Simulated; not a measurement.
# hcp Ti: surface energy of the (11-20) face by level of theory

No measured value is used here.

| level (code) | value (J/m²) |
|---|---|
| PBE | 1.90 |
| PBEsol | 2.09 |
| r²SCAN | 2.03 |

Computed faces are unreconstructed. Each level is taken at its own relaxed cell. The program's density-functional and Hartree–Fock values are scalar-relativistic unless marked +SOC, with PAW data made under PBE.

The program is a quantum-chemistry and plane-wave code.
